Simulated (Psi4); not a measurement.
# C5H10 (1-pentene) at revPBE/6-31G(d) (spherical functions)

Aim: the energy change on altering one bond length of C5H10 (1-pentene) at revPBE/6-31G* (spherical functions), from 2 runs. 

Program for the calculation: Psi4 1.11.

3 further runs of the same task are left out: 3 set aside as unsound or not needed.

## Step 1: The molecule

C5H10 has 15 atoms, charge 0, and is taken as a singlet. SMILES: `C=CCCC`. The coordinates come from a PBE0-D4/def2-TZVP relaxation. This is one conformer, not always the lowest.

Bond lengths: C1–C2 1.326 Å, C2–C3 1.492 Å, C3–C4 1.529 Å, C4–C5 1.519 Å, C1–H6 1.084 Å, C1–H7 1.086 Å, C2–H8 1.090 Å, C3–H9 1.097 Å, C3–H10 1.095 Å, C4–H11 1.095 Å, C4–H12 1.096 Å, C5–H13 1.094 Å, C5–H14 1.092 Å, C5–H15 1.092 Å. Some angles: C1–C2–C3 125.5°, C2–C3–C4 113.0°, C3–C4–C5 113.2°, C1–C2–H8 118.8°, C3–C2–H8 115.7°, C2–C1–H6 121.7°, C2–C1–H7 121.3°, C2–C3–H9 108.9°, C2–C3–H10 109.6°, C4–C3–H9 108.6°.

## Step 2: Energy and forces at revPBE/6-31G(d) (spherical functions)

Contents of job.in:

```
memory 1600 MB

molecule m {
  0 1
  C     -0.465800     1.494900     1.641300
  C     -0.106700     0.249500     1.363600
  C      0.933300    -0.151100     0.371600
  C      0.382800    -1.036500    -0.747200
  C     -0.616700    -0.321100    -1.638900
  H     -1.232300     1.716600     2.374900
  H      0.000400     2.340800     1.144800
  H     -0.605200    -0.569000     1.882700
  H      1.728400    -0.698400     0.892300
  H      1.394800     0.744600    -0.058300
  H      1.219900    -1.402800    -1.349900
  H     -0.084500    -1.923400    -0.303900
  H     -0.157700     0.545800    -2.123100
  H     -1.472200     0.041100    -1.064100
  H     -0.992400    -0.981000    -2.424100
  symmetry c1
  no_reorient
  no_com
}

set basis 6-31G*
set puream true
set e_convergence 1e-09
set d_convergence 1e-08
set scf_type pk
set dft_radial_points 99
set dft_spherical_points 590

e_tot, wfn = gradient('revpbe', return_wfn=True)
oeprop(wfn, 'WIBERG_LOWDIN_INDICES', 'MAYER_INDICES', 'LOWDIN_CHARGES', title='REVPBE')
```

Run with:

```
$ psi4 -i job.in -o job.out -n 1
```

job.out:

```text
[...]
  Running in c1 symmetry.
[...]
  Nuclear repulsion =  174.111530566750531
[...]
  Multiplicity = 1
[...]
  Nalpha       = 20
  Nbeta        = 20
[...]
    Number of basis functions: 90
[...]
   @RKS iter   1:  -195.90351203033043   -1.42921e-01   1.09827e-02 DIIS/ADIIS
[...]
   @RKS iter  12:  -196.45934952926197   -2.58638e-12   5.73408e-09 DIIS
[...]
    Orbital Energies [Eh]
    ---------------------
    Doubly Occupied:
       1A     -9.895179     2A     -9.893570     3A     -9.892774
       4A     -9.883009     5A     -9.878497     6A     -0.728982
       7A     -0.673361     8A     -0.607060     9A     -0.527758
      10A     -0.488509    11A     -0.406565    12A     -0.399340
      13A     -0.386164    14A     -0.349981    15A     -0.333749
      16A     -0.301928    17A     -0.298545    18A     -0.283680
      19A     -0.275599    20A     -0.214592
[...]
  @RKS Final Energy:  -196.45934952926197
   => Energetics <=
    Nuclear Repulsion Energy =            174.1115305667505311
    One-Electron Energy =                -607.4321953818151769
    Two-Electron Energy =                 267.7009212797421469
    DFT Exchange-Correlation Energy =     -30.8396059939394540
    Empirical Dispersion Energy =           0.0000000000000000
    VV10 Nonlocal Energy =                  0.0000000000000000
    Total Energy =                       -196.4593495292619707
[...]
 Multipole Moments:
 ------------------------------------------------------------------------------------
     Multipole            Electronic (a.u.)      Nuclear  (a.u.)        Total (a.u.)
 ------------------------------------------------------------------------------------
 L = 1.  Multiply by 2.5417464519 to convert [e a0] to [Debye]
 Dipole X            :         -0.9975573            1.0593805            0.0618232
 Dipole Y            :         -2.4390593            2.3215285           -0.1175307
 Dipole Z            :         -9.3354487            9.2855473           -0.0499014
 Magnitude           :                                                    0.1418652
[...]
  -Total Gradient:
     Atom            X                  Y                   Z
    ------   -----------------  -----------------  -----------------
       1        0.004787782809    -0.015085379059    -0.003869813449
       2       -0.002409613777     0.012956389512     0.000024028556
       3       -0.002972177505    -0.000350146676    -0.001162236997
       4       -0.000995400635     0.002988490904     0.001355253575
       5        0.002437636037    -0.000700277107     0.002479392911
       6        0.005671088677    -0.002775525151    -0.005386777115
       7       -0.002686455894    -0.006761242897     0.002829413754
       8        0.003279629138     0.006143283771    -0.003657569336
       9       -0.006443070665     0.003964273130    -0.003514316403
      10       -0.003915549487    -0.005851522154     0.002946452310
      11       -0.006032208042     0.003057381425     0.004478316015
      12        0.003105989854     0.006626051562    -0.002795239676
[...]
```

It took 52 s on 1 thread of Intel Xeon Platinum 8375C at 2.90GHz (Ice Lake), shared host; peak memory 1 GiB.

## Step 3: The distorted shape: a single-point energy at revPBE/6-31G(d) (spherical functions)

Contents of calc.in:

```
memory 1.6 GB

molecule molecule1 {
  C
  C 1 1.5244
  C 2 1.492027 1 125.47716
  C 3 1.52928 2 113.01307 1 -119.82719
  C 4 1.518528 3 113.18954 2 65.65208
  H 1 1.083901 2 121.70445 3 179.91872
  H 1 1.086003 6 116.9802 2 -179.72956
  H 2 1.089913 3 115.7113 4 59.5236
  H 3 1.096745 2 108.88402 8 -61.27557
  H 3 1.095479 9 106.79334 2 118.23542
  H 4 1.094605 5 109.73623 3 -121.66922
  H 4 1.096119 11 106.13756 3 -117.16711
  H 5 1.093913 4 110.92142 11 -61.46489
  H 5 1.092458 13 107.38149 4 121.77006
  H 5 1.092318 14 108.00929 13 -115.95771
  units angstrom
  symmetry c1
}

set basis 6-31G*
set puream true
set e_convergence 1e-09
set d_convergence 1e-08
set scf_type pk
set dft_radial_points 99
set dft_spherical_points 590

energy_value, wavefunction = energy("revpbe", return_wfn=True)
```

Run with:

```
$ psi4 -n 1 calc.in calc.out
```

calc.out:

```text
[...]
  Running in c1 symmetry.
[...]
  Nuclear repulsion =  170.407525731196586
[...]
  Multiplicity = 1
[...]
  Nalpha       = 20
  Nbeta        = 20
[...]
    Number of basis functions: 90
[...]
   @RKS iter   1:  -195.93536612838045   -3.70596e-01   1.04132e-02 ADIIS/DIIS
[...]
   @RKS iter  13:  -196.43575575927542   -1.27898e-12   2.85618e-09 DIIS
[...]
    Orbital Energies [Eh]
    ---------------------
    Doubly Occupied:
       1A     -9.920446     2A     -9.906623     3A     -9.898089
       4A     -9.895035     5A     -9.878826     6A     -0.724531
       7A     -0.654563     8A     -0.599599     9A     -0.533699
      10A     -0.492713    11A     -0.400217    12A     -0.396832
      13A     -0.381433    14A     -0.348336    15A     -0.330283
      16A     -0.309457    17A     -0.298842    18A     -0.283241
      19A     -0.280615    20A     -0.191634
[...]
  @RKS Final Energy:  -196.43575575927542
   => Energetics <=
    Nuclear Repulsion Energy =            170.4075257311965856
    One-Electron Energy =                -600.0372490502168148
    Two-Electron Energy =                 263.9245779103973746
    DFT Exchange-Correlation Energy =     -30.7306103506525830
    Empirical Dispersion Energy =           0.0000000000000000
    VV10 Nonlocal Energy =                  0.0000000000000000
    Total Energy =                       -196.4357557592754233
[...]
 Multipole Moments:
 ------------------------------------------------------------------------------------
     Multipole            Electronic (a.u.)      Nuclear  (a.u.)        Total (a.u.)
 ------------------------------------------------------------------------------------
 L = 1.  Multiply by 2.5417464519 to convert [e a0] to [Debye]
 Dipole X            :          2.0003189           -2.0035898           -0.0032708
 Dipole Y            :          1.1255092           -1.1903724           -0.0648632
 Dipole Z            :         -0.7219207            0.9027351            0.1808144
 Magnitude           :                                                    0.1921244
[...]
```

Wall time 45 s (1 thread of Intel Xeon Platinum 8375C at 2.90GHz (Ice Lake), shared host); peak memory 0.99 GiB.

## Step 4: What came out

Level: revPBE/6-31G* (spherical functions).

| quantity | value |
| --- | --- |
| first shape: total energy | -196.45935 Eh |
| first shape: dipole moment | 0.36 D |
| first shape: HOMO energy | -5.84 eV |
| first shape: LUMO energy | -0.05 eV |
| first shape: HOMO–LUMO gap | 5.79 eV |
| first shape: largest force on an atom | 0.838 eV/Å |
| distorted shape: total energy | -196.43576 Eh |
| distorted shape: dipole moment | 0.49 D |
| distorted shape: HOMO energy | -5.21 eV |
| distorted shape: LUMO energy | -1.03 eV |
| distorted shape: HOMO–LUMO gap | 4.19 eV |
| energy change with the C1–C2 bond stretched from 1.326 to 1.524 Å | 0.642 eV |

With the C1–C2 bond stretched from 1.326 to 1.524 Å the energy rises by 0.64 eV (14.8 kcal/mol). The first shape isn't relaxed at this level, so the change isn't measured from a minimum. The largest force (first shape) is 0.84 eV/Å: the shape isn't a stationary point for this species at this level.
